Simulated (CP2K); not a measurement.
# SiH3OF (SMILES O[SiH2]F) at PM6, part 2 of 2

CP2K 2026.2.

## Step 3: The distorted shape at the same level

Input file molecule.xyz:

```xyz
6

O     -1.038240    -0.239180    -1.081274
Si     0.378300    -0.009300     0.123900
F      0.180800    -0.922800     1.417800
H     -1.898940     0.120220    -0.862774
H      1.595600    -0.458500    -0.575800
H      0.455100     1.385600     0.617600
```

Input file qs.inp:

```
&FORCE_EVAL
 METHOD QS
 &DFT
  ! Quickstep
  &QS
   METHOD PM6
   EPS_DEFAULT 1.0E-10
   &SE
    &COULOMB
     CUTOFF [angstrom] 50
     RC_RANGE [angstrom] 0
    &END COULOMB
    &EXCHANGE
     CUTOFF [angstrom] 50
     RC_RANGE [angstrom] 0
    &END EXCHANGE
   &END SE
  &END QS
  &POISSON
   PERIODIC NONE
   POISSON_SOLVER ANALYTIC
  &END POISSON
  ! self-consistent field
  &SCF
   SCF_GUESS ATOMIC
   EPS_SCF 1.0E-07
   MAX_SCF 50
   &OT
    MINIMIZER DIIS
    PRECONDITIONER FULL_ALL
   &END OT
   &OUTER_SCF
    EPS_SCF 1.0E-07
    MAX_SCF 8
   &END OUTER_SCF
  &END SCF
  ! extra output
  &PRINT
   &MOMENTS
    PERIODIC F
    REFERENCE COM
    MAX_MOMENT 1
   &END MOMENTS
   &MO_CUBES
    NLUMO 1
    NHOMO -1
    WRITE_CUBE F
   &END MO_CUBES
   &HIRSHFELD OFF
   &END HIRSHFELD
  &END PRINT
 &END DFT
 ! atoms, cell and kinds
 &SUBSYS
  ! box in angstrom
  &CELL
   ABC 15.5 14.3 14.5
   PERIODIC NONE
  &END CELL
  &TOPOLOGY
   COORD_FILE_NAME molecule.xyz
   COORD_FILE_FORMAT XYZ
   &CENTER_COORDINATES
   &END CENTER_COORDINATES
  &END TOPOLOGY
 &END SUBSYS
&END FORCE_EVAL

&GLOBAL
 PROJECT_NAME qs
 RUN_TYPE ENERGY
 PRINT_LEVEL MEDIUM
&END GLOBAL
```

The run is started by

```console
$ OMP_NUM_THREADS=1 cp2k.psmp -i qs.inp -o qs.out
```

What it wrote:

```text
CP2K| version string:                                       CP2K version 2026.2
 CP2K| Input file name                                                    qs.inp

 GLOBAL| Basis set file name                                           BASIS_SET
 GLOBAL| Potential file name                                           POTENTIAL
 GLOBAL| Coordinate file name                                       molecule.xyz
 GLOBAL| Method name                                                        CP2K
 GLOBAL| Project name                                                         qs
 GLOBAL| Run type                                                         ENERGY
 GLOBAL| FFT library                                                       FFTW3
 GLOBAL| Diagonalization library                                       ScaLAPACK
 GLOBAL| Global print level                                               MEDIUM
 GLOBAL| Total number of message passing processes                             1
 GLOBAL| Number of threads for this process                                    1
 GLOBAL| CPU model name                     Intel(R) Xeon(R) Processor @ 2.50GHz

 CELL| Volume [angstrom^3]:                                          3213.925000
 CELL| Vector a [angstrom]:      15.500     0.000     0.000   |a| =    15.500000
 CELL| Vector b [angstrom]:       0.000    14.300     0.000   |b| =    14.300000
 CELL| Vector c [angstrom]:       0.000     0.000    14.500   |c| =    14.500000
 CELL| Angle (b,c), alpha [degree]:                                    90.000000
 CELL| Angle (a,c), beta  [degree]:                                    90.000000
 CELL| Angle (a,b), gamma [degree]:                                    90.000000
 CELL| Numerically orthorhombic:                                             YES
 CELL| Periodicity                                                          NONE

 GENERATE|  Preliminary Number of Bonds generated:                             0
 GENERATE|  Achieved consistency in connectivity generation.

                                   2008 - 2015

 SEMIEMPIRICAL|                             Coulomb Integral cutoff/taper values
 SEMIEMPIRICAL| Cutoff [a.u.]                                             94.486
 SEMIEMPIRICAL| Taper  [a.u.]                                             94.486
 SEMIEMPIRICAL| Range  [a.u.]                                              0.000

 SEMIEMPIRICAL|                            Exchange Integral cutoff/taper values
 SEMIEMPIRICAL| Cutoff [a.u.]                                             94.486
 SEMIEMPIRICAL| Taper  [a.u.]                                             94.486
 SEMIEMPIRICAL| Range  [a.u.]                                              0.000

 ATOMIC KIND INFORMATION

  1. Atomic kind: O                                     Number of atoms:       1

     Orbital Basis Set                                             Oxygen_STO-6G

       Number of orbital shell sets:                                           2
       Number of orbital shells:                                               2
       Number of primitive Cartesian functions:                               12
       Number of Cartesian basis functions:                                    4
       Number of spherical basis functions:                                    4
       Norm type:                                                              2

     AE Potential information for                                         Oxygen
       Gaussian exponent of the core charge distribution:               3.753049
       Electronic configuration (s p d ...):                       2   4   0   0

  2. Atomic kind: Si                                    Number of atoms:       1

     Orbital Basis Set                                            Silicon_STO-6G

       Number of orbital shell sets:                                           3
       Number of orbital shells:                                               3
       Number of primitive Cartesian functions:                               18
       Number of Cartesian basis functions:                                   10
       Number of spherical basis functions:                                    9
       Norm type:                                                              2

     AE Potential information for                                        Silicon
       Gaussian exponent of the core charge distribution:               1.623245
       Electronic configuration (s p d ...):                       2   2   0   0

  3. Atomic kind: F                                     Number of atoms:       1

     Orbital Basis Set                                           Fluorine_STO-6G

       Number of orbital shell sets:                                           2
       Number of orbital shells:                                               2
       Number of primitive Cartesian functions:                               12
       Number of Cartesian basis functions:                                    4
       Number of spherical basis functions:                                    4
       Norm type:                                                              2

     AE Potential information for                                       Fluorine
       Gaussian exponent of the core charge distribution:               3.858025
       Electronic configuration (s p d ...):                       2   5   0   0

  4. Atomic kind: H                                     Number of atoms:       3

     Orbital Basis Set                                           Hydrogen_STO-6G

       Number of orbital shell sets:                                           1
       Number of orbital shells:                                               1
       Number of primitive Cartesian functions:                                6
       Number of Cartesian basis functions:                                    1
       Number of spherical basis functions:                                    1
       Norm type:                                                              2

     AE Potential information for                                       Hydrogen
       Gaussian exponent of the core charge distribution:              12.500000
       Electronic configuration (s p d ...):                       1   0   0   0

 MOLECULE KIND INFORMATION

 All atoms are their own molecule, skipping detailed information

 TOTAL NUMBERS AND MAXIMUM NUMBERS

  Total number of            - Atomic kinds:                                   4
                             - Atoms:                                          6
                             - Shell sets:                                    10
                             - Shells:                                        10
                             - Primitive Cartesian functions:                 60
                             - Cartesian basis functions:                     21
                             - Spherical basis functions:                     20

  Maximum angular momentum of the orbital basis functions:                     2

 MODULE QUICKSTEP: ATOMIC COORDINATES IN ANGSTROM

   Atom Kind Element         X             Y             Z       Z(eff)     Mass
      1    1 O     8      6.863430      6.679420      6.000463   6.0000  15.9994
      2    2 Si   14      8.279970      6.909300      7.205637   4.0000  28.0855
      3    3 F     9      8.082470      5.995800      8.499537   7.0000  18.9984
      4    4 H     1      6.002730      7.038820      6.218963   1.0000   1.0079
      5    4 H     1      9.497270      6.460100      6.505937   1.0000   1.0079
      6    4 H     1      8.356770      8.304200      7.699337   1.0000   1.0079

 SCF PARAMETERS         Density guess:                                    ATOMIC
                        --------------------------------------------------------
                        max_scf:                                              50
                        max_scf_history:                                       0
                        max_diis:                                              4
                        --------------------------------------------------------
                        eps_scf:                                        1.00E-07
                        eps_scf_history:                                0.00E+00
                        eps_diis:                                       0.00E+00
                        eps_eigval:                                     1.00E-05
                        --------------------------------------------------------
                        level_shift [a.u.]:                             0.000000
                        --------------------------------------------------------
                        Outer loop SCF in use
                        No variables optimised in outer loop
                        eps_scf                                         1.00E-07
                        max_scf                                                8
                        No outer loop optimization
                        step_size                                       5.00E-01

 PW_GRID| Information for grid number                                          1
 PW_GRID| Cutoff [a.u.]                                                      1.0
 PW_GRID| spherical cutoff:                                                   NO
 PW_GRID|   Bounds   1             -7       7                Points:          15
 PW_GRID|   Bounds   2             -7       7                Points:          15
 PW_GRID|   Bounds   3             -7       7                Points:          15
 PW_GRID| Volume element (a.u.^3)   6.426         Volume (a.u.^3)     21688.6412
 PW_GRID| Grid span                                                    FULLSPACE

 POISSON| Solver                                                        ANALYTIC
 POISSON| Periodicity                                                       NONE

 Extrapolation method: initial_guess

 Number of electrons:                                                         20
 Number of occupied orbitals:                                                 10
 Number of molecular orbitals:                                                10

 Number of orbital functions:                                                 20
 Number of independent orbital functions:                                     20

 SCF WAVEFUNCTION OPTIMIZATION

  ----------------------------------- OT ---------------------------------------
  Minimizer      : DIIS                : direct inversion
                                         in the iterative subspace
                                         using   7 DIIS vectors
                                         safer DIIS on
  Preconditioner : FULL_ALL            : diagonalization, state selective
  Precond_solver : DEFAULT
  stepsize       :    0.15000000                  energy_gap     :    0.08000000
  eps_taylor     :   0.10000E-15                  max_taylor     :             4
  ----------------------------------- OT ---------------------------------------

  Step     Update method      Time    Convergence         Total energy    Change
  ------------------------------------------------------------------------------
     1 OT DIIS     0.15E+00    0.0     0.38942166       -28.9350883166 -2.89E+01
     2 OT DIIS     0.15E+00    0.0     0.30895495       -30.8124148755 -1.88E+00
     3 OT DIIS     0.15E+00    0.0     0.19376063       -31.4604540130 -6.48E-01
     4 OT DIIS     0.15E+00    0.0     0.11333331       -31.7521320370 -2.92E-01
     5 OT DIIS     0.15E+00    0.0     0.10794943       -31.9100412633 -1.58E-01
     6 OT DIIS     0.15E+00    0.0     0.10547217       -31.9750503523 -6.50E-02
     7 OT SD       0.15E+00    0.0     0.10581540       -31.9860704692 -1.10E-02
     8 OT DIIS     0.15E+00    0.0     0.07384537       -32.1903958239 -2.04E-01
     9 OT DIIS     0.15E+00    0.0     0.11527789       -31.9972448406  1.93E-01
    10 OT DIIS     0.15E+00    0.0     0.10834983       -32.0391559491 -4.19E-02
[... 36 lines of this table left out ...]
    47 OT DIIS     0.15E+00    0.0     0.00004993       -32.3032551566 -6.64E-08
    48 OT DIIS     0.15E+00    0.0     0.00005072       -32.3032552241 -6.75E-08
    49 OT DIIS     0.15E+00    0.0     0.00003960       -32.3032552499 -2.58E-08
    50 OT DIIS     0.15E+00    0.0     0.00003188       -32.3032553030 -5.31E-08

  Leaving inner SCF loop after reaching    50 steps.

  Core-core repulsion energy [eV]:                            805.33162775354617
  Core Hamiltonian energy [eV]:                             -1480.80618193201599
  Two-electron integral energy [eV]:                         -407.08345137661604
  Electronic energy [eV]:                                   -1684.34790762032412

  Total energy [eV]:                                         -879.01627986677795

  Atomic reference energy [eV]:                               872.33411787027330
  Heat of formation [kcal/mol]:                              -154.09432854975816

  outer SCF iter =    1 RMS gradient =   0.32E-04 energy =        -32.3032553030

  ----------------------------------- OT ---------------------------------------
  Minimizer      : DIIS                : direct inversion
                                         in the iterative subspace
                                         using   7 DIIS vectors
                                         safer DIIS on
  Preconditioner : FULL_ALL            : diagonalization, state selective
  Precond_solver : DEFAULT
  stepsize       :    0.15000000                  energy_gap     :    0.08000000
  eps_taylor     :   0.10000E-15                  max_taylor     :             4
  ----------------------------------- OT ---------------------------------------

  Step     Update method      Time    Convergence         Total energy    Change
  ------------------------------------------------------------------------------
     1 OT DIIS     0.15E+00    0.1     0.00003804       -32.3032553359 -3.29E-08
     2 OT DIIS     0.15E+00    0.0     0.00002225       -32.3032553702 -3.43E-08
     3 OT DIIS     0.15E+00    0.0     0.00000419       -32.3032553887 -1.84E-08
     4 OT DIIS     0.15E+00    0.0     0.00000102       -32.3032553895 -8.22E-10
     5 OT DIIS     0.15E+00    0.0     0.00000022       -32.3032553895 -4.95E-11
     6 OT DIIS     0.15E+00    0.0     0.00000004       -32.3032553895 -2.11E-12

  *** SCF run converged in     6 steps ***

  Core-core repulsion energy [eV]:                            805.33162775354617
  Core Hamiltonian energy [eV]:                             -1480.81059042011998
  Two-electron integral energy [eV]:                         -407.07463910843734
  Electronic energy [eV]:                                   -1684.34790997433856

  Total energy [eV]:                                         -879.01628222079239

  Atomic reference energy [eV]:                               872.33411787027330
  Heat of formation [kcal/mol]:                              -154.09438283462532

  outer SCF iter =    2 RMS gradient =   0.44E-07 energy =        -32.3032553895
  outer SCF loop converged in   2 iterations or   56 steps

 POPULATION ANALYSIS

  # Atom   Element   Kind        Atomic population                    Net charge
       1      O         1                 6.666982                     -0.666982
       2      Si        2                 3.374390                      0.625610
       3      F         3                 7.326018                     -0.326018
       4      H         4                 0.665667                      0.334333
       5      H         4                 0.977360                      0.022640
       6      H         4                 0.989583                      0.010417
 # Total charge                          20.000000                      0.000000

 SE_DIPOLE| Dipole type                                             non-periodic
 SE_DIPOLE| Moment [a.u.]           0.00442932      -0.67923222      -0.18738961
 SE_DIPOLE| Moment [Debye]          0.01125822      -1.72643594      -0.47629683
 SE_DIPOLE| Derivative [a.u.]       0.00000000       0.00000000       0.00000000

 *** WARNING in qs_scf_post_se.F:140 :: Printing of MO cube files not ***
 *** implemented for Semi-Empirical method.                           ***

 ENERGY| Total FORCE_EVAL ( QS ) energy [hartree]            -32.303255389527081

 MEMORY| Estimated peak process memory [MiB]                                 188

 -------------------------------------------------------------------------------
 ----                             MULTIGRID INFO                            ----
 -------------------------------------------------------------------------------
 total grid count     :          2352              cutoff [a.u.]            1.00

 -------------------------------------------------------------------------------
 -                                                                             -
 -                                T I M I N G                                  -
 -                                                                             -
 -------------------------------------------------------------------------------
 SUBROUTINE                       CALLS  ASD         SELF TIME        TOTAL TIME
                                MAXIMUM       AVERAGE  MAXIMUM  AVERAGE  MAXIMUM
 CP2K                                 1  1.0    0.009    0.009    1.287    1.287
 qs_energies                          1  2.0    0.000    0.000    1.261    1.261
 scf_env_do_scf                       1  3.0    0.000    0.000    1.252    1.252
 scf_env_do_scf_inner_loop           56  4.0    0.006    0.006    1.219    1.219
 qs_scf_new_mos                      56  5.0    0.001    0.001    1.111    1.111
 qs_scf_loop_do_ot                   56  6.0    0.001    0.001    1.110    1.110
 ot_scf_mini                         56  7.0    0.002    0.002    1.059    1.059
 dbcsr_multiply_generic            1199 10.3    0.059    0.059    0.959    0.959
 ot_mini                             56  8.0    0.001    0.001    0.692    0.692
 qs_ot_get_derivative                56  9.0    0.001    0.001    0.556    0.556
 make_m2s                          2398 11.3    0.031    0.031    0.461    0.461
 qs_ot_get_derivative_diag           49 10.0    0.003    0.003    0.400    0.400
 make_images                       2398 12.3    0.053    0.053    0.292    0.292
 qs_ot_get_p                         58  7.9    0.001    0.001    0.275    0.275
 multiply_cannon                   1199 11.3    0.115    0.115    0.227    0.227
 -------------------------------------------------------------------------------

 -------------------------------------------------------------------------------
```

Wall time 2.8 s (1 thread of Intel Xeon at 2.50GHz (Skylake/Cascade Lake), shared host); peak memory 0.19 GiB.

## Step 4: Outcome

What follows sums up all 2 parts.

Level: PM6.

| quantity | value |
| --- | --- |
| first shape: total energy | -32.32236 Eh |
| first shape: dipole moment | 1.96 D |
| first shape: heat of formation | -166.1 kcal/mol |
| distorted shape: total energy | -32.30326 Eh |
| distorted shape: dipole moment | 1.79 D |
| distorted shape: heat of formation | -154.1 kcal/mol |
| energy change with the O1–Si2 bond stretched from 1.630 to 1.874 Å | 0.520 eV |

With the O1–Si2 bond stretched from 1.630 to 1.874 Å the energy rises by 0.52 eV (50.2 kJ/mol). The first shape isn't relaxed at this level, so the change isn't measured from a minimum.
